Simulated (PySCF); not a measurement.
**CH2N (SMILES C=[N]) at CASSCF(3,3)/def2-SVP**

What is the vertical ionisation energy of CH2N at CASSCF(3,3)/def2-SVP? 

The results are computed with PySCF 2.14.0.

1 further run of the same task is left out (set aside as unsound or not needed).

## (1) The structure to begin with

CH2N has 4 atoms, charge 0, and is taken as a doublet. As SMILES, `C=[N]`. The coordinates come from a GFN2-xTB relaxation.

Bond lengths: C1–N2 1.214 Å, C1–H3 1.097 Å, C1–H4 1.097 Å. Angles: N2–C1–H3 123.9°, N2–C1–H4 123.9°, H3–C1–H4 112.2°.

## (2) The energy at CASSCF(3,3)/def2-SVP

File input.py:

```python
# C=[N]
import numpy
from pyscf import gto, scf, mp, mcscf

mol = gto.M(
    atom=[
    ('C', (0.002710, 0.001910, -0.000060)),
    ('N', (0.728320, 0.589110, 0.775720)),
    ('H', (-0.865040, 0.458820, -0.492030)),
    ('H', (0.134020, -1.049840, -0.283630)),
],
    verbose=4,
    max_memory=1860,
    charge=0,
    spin=1,
    basis='def2-svp',
)

mf = mol.ROHF()
mf.conv_tol = 1e-10
mf.kernel()
if not mf.converged:
    mf = mf.newton().run(mf.mo_coeff, mf.mo_occ)

pt = mp.MP2(scf.addons.convert_to_uhf(mf)).run()
noons, natorbs = mcscf.addons.make_natural_orbitals(pt)
print('natural occupations', numpy.round(noons[:40], 4))
cas = mcscf.CASSCF(mf, 3, 3)
cas.fix_spin_(ss=0.75)
cas.natorb = True
cas.kernel(natorbs)
e_tot = cas.e_tot
print('Final energy', e_tot)
```

Launch:

```sh
$ OMP_NUM_THREADS=1 python input.py
```

Log:

```text
PySCF version 2.14.0

[INPUT] num. atoms = 4
[INPUT] num. electrons = 15
[INPUT] charge = 0
[INPUT] spin (= nelec alpha-beta = 2S) = 1
[INPUT] symmetry False subgroup None
[INPUT] Mole.unit = angstrom
[INPUT] Symbol           X                Y                Z      unit          X                Y                Z       unit  Magmom
[INPUT]  1 C      0.002710000000   0.001910000000  -0.000060000000 AA    0.005121157798   0.003609376898  -0.000113383567 Bohr   0.0
[INPUT]  2 N      0.728320000000   0.589110000000   0.775720000000 AA    1.376325331043   1.113256557243   1.465898349348 Bohr   0.0
[INPUT]  3 H     -0.865040000000   0.458820000000  -0.492030000000 AA   -1.634688686794   0.867044140473  -0.929801945070 Bohr   0.0
[INPUT]  4 H      0.134020000000  -1.049840000000  -0.283630000000 AA    0.253261095214  -1.983910074613  -0.535983020710 Bohr   0.0

[... 48 lines left out ...]
converged SCF energy = -93.3468221090303
[... 37 lines left out ...]
sorting_mo_energy = False
[... 20 lines left out ...]
1-step CASSCF converged in   3 macro ( 23 JK   8 micro) steps
[... 2 lines left out ...]
Natural orbital (expansion on meta-Lowdin AOs) in CAS space
[... 9 lines left out ...]
CASSCF energy = -93.3796577475125
[... 1 line left out ...]
Final energy -93.3796577475125
```

Run time: 0.73 s. Hardware: 1 thread of Intel Xeon 6975P-C (Granite Rapids), shared host; peak memory 0.12 GiB.

## (3) The singlet cation

File job.py:

```python
import numpy
from pyscf import gto, scf, mp, mcscf

system = gto.Mole()
system.atom = 'C 0.002710 0.001910 -0.000060; N 0.728320 0.589110 0.775720; H -0.865040 0.458820 -0.492030; H 0.134020 -1.049840 -0.283630'
system.basis = 'def2-svp'
system.verbose = 4
system.spin = 0
system.max_memory = 1860
system.charge = 1
system.build()

mf = scf.RHF(system)
mf.conv_tol = 1e-10
mf.kernel()
if not mf.converged:
    mf = mf.newton().run(mf.mo_coeff, mf.mo_occ)

pt = mp.MP2(scf.addons.convert_to_uhf(mf)).run()
noons, natorbs = mcscf.addons.make_natural_orbitals(pt)
print('natural occupations', numpy.round(noons[:40], 4))
cas = mcscf.CASSCF(mf, 3, 2)
cas.fix_spin_(ss=0.0)
cas.natorb = True
cas.kernel(natorbs)
e_tot = cas.e_tot
print('E(%s) = %.9f' % ('CASSCF', e_tot))
```

Launch:

```sh
$ OMP_NUM_THREADS=1 python job.py
```

Log:

```text
PySCF version 2.14.0

[INPUT] num. atoms = 4
[INPUT] num. electrons = 14
[INPUT] charge = 1
[INPUT] spin (= nelec alpha-beta = 2S) = 0
[INPUT] symmetry False subgroup None
[INPUT] Mole.unit = angstrom
[INPUT] Symbol           X                Y                Z      unit          X                Y                Z       unit  Magmom
[INPUT]  1 C      0.002710000000   0.001910000000  -0.000060000000 AA    0.005121157798   0.003609376898  -0.000113383567 Bohr   0.0
[INPUT]  2 N      0.728320000000   0.589110000000   0.775720000000 AA    1.376325331043   1.113256557243   1.465898349348 Bohr   0.0
[INPUT]  3 H     -0.865040000000   0.458820000000  -0.492030000000 AA   -1.634688686794   0.867044140473  -0.929801945070 Bohr   0.0
[INPUT]  4 H      0.134020000000  -1.049840000000  -0.283630000000 AA    0.253261095214  -1.983910074613  -0.535983020710 Bohr   0.0

[... 46 lines left out ...]
converged SCF energy = -92.9760875650499
[... 37 lines left out ...]
sorting_mo_energy = False
[... 20 lines left out ...]
1-step CASSCF converged in   3 macro ( 25 JK   9 micro) steps
[... 2 lines left out ...]
Natural orbital (expansion on meta-Lowdin AOs) in CAS space
[... 9 lines left out ...]
CASSCF energy = -93.0065108082786
[... 1 line left out ...]
E(CASSCF) = -93.006510808
```

Run time: 0.71 s. Hardware: 1 thread of Intel Xeon 6975P-C (Granite Rapids), shared host; peak memory 0.13 GiB.

## (4) Outcome

Level: CASSCF(3,3)/def2-SVP.

```
                                                    quantity         value
                                  doublet CH2N: total energy  -93.37966 Eh
          doublet CH2N: dipole moment (Hartree–Fock density)        2.54 D
                                singlet cation: total energy  -93.00651 Eh
         singlet cation: HOMO energy (Hartree–Fock orbitals)     -23.39 eV
         singlet cation: LUMO energy (Hartree–Fock orbitals)      -8.27 eV
       singlet cation: HOMO–LUMO gap (Hartree–Fock orbitals)      15.13 eV
vertical ionisation energy (to the singlet cation), in doubt     10.154 eV
```

**Reading.** The vertical ionisation energy comes to 10.15 eV (234 kcal/mol). Only the singlet of the ionised species was computed; a triplet could lie lower.
